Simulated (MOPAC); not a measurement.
**CH3S2 (SMILES CS[S]): PM6-DH+**

What is the adiabatic ionisation energy of CH3S2 at PM6-DH+? 

The calculation is run with MOPAC 23.2.5.

8 further runs of the same task are left out: 8 set aside as unsound or not needed.

## Step 1: Starting point

The species is CH3S2 (6 atoms), meant as a doublet with charge 0. SMILES: `CS[S]`. All atoms were displaced at random from a relaxed shape. The run starts from this shape.

Bond lengths: C1–S2 1.795 Å, S2–S3 1.960 Å, C1–H4 1.095 Å, C1–H5 1.098 Å, C1–H6 1.107 Å. Angles: C1–S2–S3 106.3°, S2–C1–H4 107.2°, S2–C1–H5 109.3°, S2–C1–H6 109.2°, H4–C1–H5 110.8°, H4–C1–H6 110.4°, H5–C1–H6 109.9°.

## Step 2: A structure relaxation at PM6-DH+

The input, run.mop:

```
PM6-DH+ EF PRECISE DOUBLET DISP UHF CYCLES=300 GRADIENTS GNORM=0.02 THREADS=1 AUX(PRECISION=6)
job CH3S2

C     -0.342430 1     0.454063 1    -0.180473 1
S      0.018952 1    -0.827977 1     1.022446 1
S      1.604605 1    -1.770812 1     0.361258 1
H     -1.233121 1     0.985517 1     0.169393 1
H      0.514958 1     1.136082 1    -0.252929 1
H     -0.534971 1    -0.015104 1    -1.164529 1
```

Command:

```
$ mopac run.mop
```

run.out:

```text
MOPAC v23.2.5
PM6-DH+ CALCULATION RESULTS
[...]
 *  GNORM      - EXIT WHEN GRADIENT NORM DROPS BELOW 0.020
[...]
           Empirical Formula: C H3 S2  =     6 atoms
      MOLECULAR POINT GROUP   :   Cs
[...]
 CYCLE:     1 TIME:   0.016 TIME LEFT:  2.00D  GRAD.:    23.961 HEAT:  17.89275
[...]
 CYCLE:    18 TIME:   0.008 TIME LEFT:  2.00D  GRAD.:     0.006 HEAT:  17.05450
[...]
     SCF FIELD WAS ACHIEVED
[...]
                              SUM =         17.05450 KCAL/MOL = FINAL HEAT OF FORMATION
          TOTAL ENERGY            =       -511.63005 EV
          ELECTRONIC ENERGY       =      -1302.89274 EV
          CORE-CORE REPULSION     =        791.26268 EV
          COSMO AREA              =        105.40 SQUARE ANGSTROMS
          COSMO VOLUME            =         91.86 CUBIC ANGSTROMS
          GRADIENT NORM           =          0.00594          =       0.00242 PER ATOM
          IONIZATION POTENTIAL    =          8.785161 EV
          ALPHA SOMO LUMO (EV)    =         -8.785 -1.091
          BETA  SOMO LUMO (EV)    =         -9.119 -1.919
          NO. OF ALPHA ELECTRONS  =         10
          NO. OF BETA  ELECTRONS  =          9
          MOLECULAR WEIGHT        =         79.1547         POINT GROUP:  Cs
[...]
                             CARTESIAN COORDINATES
   1    C       -0.359720921     0.461583800    -0.173600359
   2    S        0.046122748    -0.829917618     0.989285033
   3    S        1.611862163    -1.801565022     0.395191008
   4    H       -1.249047970     0.997837341     0.187178983
   5    H        0.449616340     1.195866581    -0.288333342
   6    H       -0.588183431     0.071218223    -1.174989799
           Empirical Formula: C H3 S2  =     6 atoms
      MOLECULAR POINT GROUP   :   Cs
[...]
              NET ATOMIC CHARGES AND DIPOLE CONTRIBUTIONS
  ATOM NO.   TYPE          CHARGE      No. of ELECS.   s-Pop       p-Pop       d-Pop
    1          C          -0.586642        4.5866     1.10962     3.47702
    2          S           0.327516        5.6725     1.91442     3.56830     0.18976
    3          S          -0.316375        6.3164     1.97561     4.23569     0.10508
    4          H           0.190145        0.8099     0.80985
    5          H           0.192688        0.8073     0.80731
    6          H           0.192667        0.8073     0.80733
 DIPOLE           X         Y         Z       TOTAL
 POINT-CHG.    -2.632     2.216     0.262     3.450
 HYBRID         0.889    -0.177    -0.812     1.217
 SUM           -1.743     2.038    -0.550     2.738
[...]
                    (S**2)  =    0.774481
[...]
 * JOB ENDED NORMALLY *
[...]
```

Wall time 0.14 s (1 thread of Arm Neoverse N1, shared host).

Steps, from the record of the run:

```csv
step,energy from the first frame kept (eV),largest force (eV/Å)
0,0.0000,0.5770
1,-0.0115,0.6450
2,-0.0164,0.5682
3,-0.0177,0.5737
4,-0.0258,0.2565
5,-0.0276,0.1738
6,-0.0293,0.1632
7,-0.0334,0.1116
8,-0.0346,0.0903
9,-0.0358,0.0508
10,-0.0362,0.0348
11,-0.0363,0.0142
12,-0.0363,0.0113
13,-0.0363,0.0059
14,-0.0363,0.0028
15,-0.0363,0.0014
16,-0.0363,0.0005
17,-0.0363,0.0002
```

After the run. Bond lengths: C1–S2 1.785 Å, S2–S3 1.936 Å, C1–H4 1.099 Å, C1–H5 1.099 Å, C1–H6 1.099 Å. Angles: C1–S2–S3 110.3°, S2–C1–H4 108.9°, S2–C1–H5 112.6°, S2–C1–H6 112.6°, H4–C1–H5 107.7°, H4–C1–H6 107.7°, H5–C1–H6 107.2°.

## Step 3: The singlet cation: a geometry optimisation at PM6-DH+

The input, job.mop:

```
PM6-DH+ CHARGE=1 DISP GNORM=0.05 CYCLES=300 AUX(PRECISION=6) THREADS=1
CH3S2

C -0.359721 1 0.461584 1 -0.173600 1
S 0.046123 1 -0.829918 1 0.989285 1
S 1.611862 1 -1.801565 1 0.395191 1
H -1.249048 1 0.997837 1 0.187179 1
H 0.449616 1 1.195867 1 -0.288333 1
H -0.588183 1 0.071218 1 -1.174990 1
```

Command:

```
$ mopac job.mop
```

job.out:

```text
MOPAC v23.2.5
PM6-DH+ CALCULATION RESULTS

 *  PM6-DH+    - CORRECT DISPERSION AND HYDROGEN BOND TERMS USING PM6-DH+
 *
 *
 *
 *                 CHARGE ON SYSTEM = +1
 *
 *
 *
 *  THREADS=1  - MULTI-THREADING NOT USED
 *  CYCLES=    - DO A MAXIMUM OF 300 STEPS
 *  GNORM      - EXIT WHEN GRADIENT NORM DROPS BELOW 0.050
 *  AUX        - OUTPUT AUXILIARY INFORMATION
 *  DISP       - PRINT DISPERSION AND HYDROGEN BOND ENERGIES
PM6-DH+ CHARGE=1 DISP GNORM=0.05 CYCLES=300 AUX(PRECISION=6) THREADS=1
 CH3S2

   ATOM   CHEMICAL          X               Y               Z
  NUMBER   SYMBOL      (ANGSTROMS)     (ANGSTROMS)     (ANGSTROMS)

     1       C         -0.35972100  *   0.46158400  *  -0.17360000  *
     2       S          0.04612300  *  -0.82991800  *   0.98928500  *
     3       S          1.61186200  *  -1.80156500  *   0.39519100  *
     4       H         -1.24904800  *   0.99783700  *   0.18717900  *
     5       H          0.44961600  *   1.19586700  *  -0.28833300  *
     6       H         -0.58818300  *   0.07121800  *  -1.17499000  *

          CARTESIAN COORDINATES

    NO.       ATOM           X           Y           Z

     1         C         -0.3597      0.4616     -0.1736
     2         S          0.0461     -0.8299      0.9893
     3         S          1.6119     -1.8016      0.3952
     4         H         -1.2490      0.9978      0.1872
     5         H          0.4496      1.1959     -0.2883
     6         H         -0.5882      0.0712     -1.1750

 "Third-Generation Hydrogen-Bonding Corrections for Semiempirical QM Methods and Force Fields"

           Empirical Formula: C H3 S2  =     6 atoms

      MOLECULAR POINT GROUP   :   Cs

      RHF CALCULATION, NO. OF DOUBLY OCCUPIED LEVELS = 9

          Geometry optimization using EF

          DIAGONAL MATRIX USED AS START HESSIAN

 CYCLE:     1 TIME:   0.008 TIME LEFT:  2.00D  GRAD.:    83.667 HEAT:  212.4923
 CYCLE:     2 TIME:   0.008 TIME LEFT:  2.00D  GRAD.:    27.397 HEAT:  209.0186
 CYCLE:     3 TIME:   0.008 TIME LEFT:  2.00D  GRAD.:    18.142 HEAT:  208.7795
 CYCLE:     4 TIME:   0.000 TIME LEFT:  2.00D  GRAD.:     8.452 HEAT:  208.6330
 CYCLE:     5 TIME:   0.000 TIME LEFT:  2.00D  GRAD.:     6.320 HEAT:  208.5680
 CYCLE:     6 TIME:   0.008 TIME LEFT:  2.00D  GRAD.:     9.030 HEAT:  208.4490
 CYCLE:     7 TIME:   0.000 TIME LEFT:  2.00D  GRAD.:     8.129 HEAT:  208.3756
 CYCLE:     8 TIME:   0.000 TIME LEFT:  2.00D  GRAD.:     4.519 HEAT:  208.3176
 CYCLE:     9 TIME:   0.008 TIME LEFT:  2.00D  GRAD.:     3.511 HEAT:  208.2761
 CYCLE:    10 TIME:   0.000 TIME LEFT:  2.00D  GRAD.:     2.476 HEAT:  208.2573
 CYCLE:    11 TIME:   0.000 TIME LEFT:  2.00D  GRAD.:     1.132 HEAT:  208.2510
 CYCLE:    12 TIME:   0.008 TIME LEFT:  2.00D  GRAD.:     0.394 HEAT:  208.2499
 CYCLE:    13 TIME:   0.000 TIME LEFT:  2.00D  GRAD.:     0.224 HEAT:  208.2497
 CYCLE:    14 TIME:   0.000 TIME LEFT:  2.00D  GRAD.:     0.168 HEAT:  208.2497
 CYCLE:    15 TIME:   0.008 TIME LEFT:  2.00D  GRAD.:     0.125 HEAT:  208.2496
 CYCLE:    16 TIME:   0.000 TIME LEFT:  2.00D  GRAD.:     0.083 HEAT:  208.2496
 CYCLE:    17 TIME:   0.000 TIME LEFT:  2.00D  GRAD.:     0.032 HEAT:  208.2496

     GRADIENT =  0.03230 IS LESS THAN CUTOFF =  0.05000

 -------------------------------------------------------------------------------
 PM6-DH+ CHARGE=1 DISP GNORM=0.05 CYCLES=300 AUX(PRECISION=6) THREADS=1
 CH3S2

     GEOMETRY OPTIMISED USING EIGENVECTOR FOLLOWING (EF).
     SCF FIELD WAS ACHIEVED

                              PM6-DH+ CALCULATION

          FINAL HEAT OF FORMATION =        208.24958 KCAL/MOL =     871.31626 KJ/MOL

          TOTAL ENERGY            =     -11607.25506 KCAL/MOL = ELECTRONIC ENERGY + CORE-CORE REPULSION
          ENERGY OF ATOMS         =      11815.66682 KCAL/MOL
                              SUM =        208.41175 KCAL/MOL
          DISPERSION ENERGY       =         -0.16217 KCAL/MOL
                              SUM =        208.24958 KCAL/MOL = FINAL HEAT OF FORMATION

          TOTAL ENERGY            =       -503.33822 EV
          ELECTRONIC ENERGY       =      -1304.44411 EV
          CORE-CORE REPULSION     =        801.10589 EV
          COSMO AREA              =        103.26 SQUARE ANGSTROMS
          COSMO VOLUME            =         89.33 CUBIC ANGSTROMS

          GRADIENT NORM           =          0.03230          =       0.01319 PER ATOM
          IONIZATION POTENTIAL    =         14.711740 EV
          HOMO LUMO ENERGIES (EV) =        -14.712 -7.743
          NO. OF FILLED LEVELS    =          9
          MOLECULAR WEIGHT        =         79.1547         POINT GROUP:  Cs

          MOLECULAR DIMENSIONS (Angstroms)

            Atom       Atom       Distance
            H     4    S     3     4.00601
            S     2    H     5     2.03477
            H     6    S     2     1.57295

          SCF CALCULATIONS        =         20

          WALL-CLOCK TIME         =      0.070 SECONDS
          COMPUTATION TIME        =      0.067 SECONDS

   ATOM   CHEMICAL          X               Y               Z
  NUMBER   SYMBOL      (ANGSTROMS)     (ANGSTROMS)     (ANGSTROMS)

     1       C         -0.36860148  *   0.44712605  *  -0.14438653  *
     2       S          0.10484659  *  -0.82493329  *   0.90888434  *
     3       S          1.58650281  *  -1.81976649  *   0.45242299  *
     4       H         -1.26784867  *   0.98333596  *   0.24402153  *
     5       H          0.37871607  *   1.25580103  *  -0.31159850  *
     6       H         -0.65599888  *   0.15023659  *  -1.17874480  *

                             CARTESIAN COORDINATES

   1    C       -0.368601483     0.447126049    -0.144386527
   2    S        0.104846593    -0.824933289     0.908884338
   3    S        1.586502813    -1.819766487     0.452422991
   4    H       -1.267848671     0.983335962     0.244021533
   5    H        0.378716067     1.255801027    -0.311598498
   6    H       -0.655998879     0.150236588    -1.178744803

           Empirical Formula: C H3 S2  =     6 atoms

      MOLECULAR POINT GROUP   :   Cs

                  EIGENVALUES
 -36.71101 -31.15608 -25.50841 -19.84157 -19.82394 -19.12094 -16.39878 -16.17281
 -14.71174  -7.74278  -6.36655  -5.11334  -4.34352  -4.31291  -3.80530  -3.59877
  -3.57658  -2.63183  -2.20138  -2.07949  -2.00385  -1.27933  -0.03041   0.00640
   1.11519

              NET ATOMIC CHARGES AND DIPOLE CONTRIBUTIONS

  ATOM NO.   TYPE          CHARGE      No. of ELECS.   s-Pop       p-Pop       d-Pop
    1          C          -0.772383        4.7724     1.12249     3.64989
    2          S           0.901883        5.0981     1.88290     2.93087     0.28434
    3          S           0.092284        5.9077     1.96961     3.74520     0.19290
    4          H           0.261028        0.7390     0.73897
    5          H           0.258490        0.7415     0.74151
    6          H           0.258698        0.7413     0.74130
 DIPOLE           X         Y         Z       TOTAL
 POINT-CHG.    -2.337     1.613     0.661     2.915
 HYBRID         1.400    -0.410    -1.097     1.825
 SUM           -0.937     1.203    -0.436     1.586

          ATOMIC ORBITAL ELECTRON POPULATIONS

     Atom    s        px        py        pz      x^2-y^2     xz        z^2       yz        xy
    1  C   1.12249   1.26334   1.17225   1.21430
    2  S   1.88290   0.96498   0.89852   1.06737   0.05000   0.03930   0.02702   0.06580   0.10223
    3  S   1.96961   1.02118   1.16542   1.55861   0.05843   0.03629   0.02117   0.02196   0.05506
    4  H   0.73897
    5  H   0.74151
    6  H   0.74130

 *                    *
 * JOB ENDED NORMALLY *
 *                    *

 TOTAL JOB TIME:             0.07 SECONDS

 == MOPAC DONE ==
```

Run time: 0.1 s. Hardware: 1 thread of Arm Neoverse N1, shared host.

Steps, from the record of the run:

```csv
step,energy from the first frame kept (eV),largest force (eV/Å)
0,0.0000,2.2769
1,-0.1506,0.8774
2,-0.1610,0.4393
3,-0.1674,0.2186
4,-0.1702,0.1470
5,-0.1753,0.3114
6,-0.1785,0.2103
7,-0.1810,0.1168
8,-0.1828,0.0795
9,-0.1836,0.0643
10,-0.1839,0.0304
11,-0.1840,0.0106
12,-0.1840,0.0051
13,-0.1840,0.0044
14,-0.1840,0.0041
15,-0.1840,0.0023
16,-0.1840,0.0009
```

After the run. Bond lengths: C1–S2 1.718 Å, S2–S3 1.842 Å, C1–H4 1.117 Å, C1–H5 1.114 Å, C1–H6 1.114 Å. Angles: C1–S2–S3 118.0°, S2–C1–H4 111.4°, S2–C1–H5 116.4°, S2–C1–H6 116.3°, H4–C1–H5 104.1°, H4–C1–H6 104.1°, H5–C1–H6 103.1°.

## Step 4: Summary of results

At PM6-DH+:

| quantity | value |
| --- | --- |
| run 1, PM6-DH+: total energy at the end | -18.80206 Eh |
| run 1, PM6-DH+: dipole moment | 2.74 D |
| run 1, PM6-DH+: HOMO energy (over α and β) | -8.79 eV |
| run 1, PM6-DH+: LUMO energy (over α and β) | -1.92 eV |
| run 1, PM6-DH+: dispersion energy | -0.60 kJ/mol |
| run 1, PM6-DH+: heat of formation | 17.1 kcal/mol |
| run 1, PM6-DH+: ⟨S²⟩ | 0.774 |
| singlet cation: total energy at the end | -18.49734 Eh |
| singlet cation: HOMO energy | -14.71 eV |
| singlet cation: LUMO energy | -7.74 eV |
| singlet cation: HOMO–LUMO gap | 6.97 eV |
| singlet cation: dispersion energy | -0.68 kJ/mol |
| singlet cation: heat of formation | 208.2 kcal/mol |
| adiabatic ionisation energy (to the singlet cation, no zero-point term) | 8.291 eV |

The adiabatic ionisation energy (to the singlet cation, no zero-point term) is 8.29 eV (800 kJ/mol). The optimisation (run 1, PM6-DH+) took 17 steps and changed the energy by -0.036 eV. The optimisation (singlet cation) took 16 steps and changed the energy by -0.184 eV.
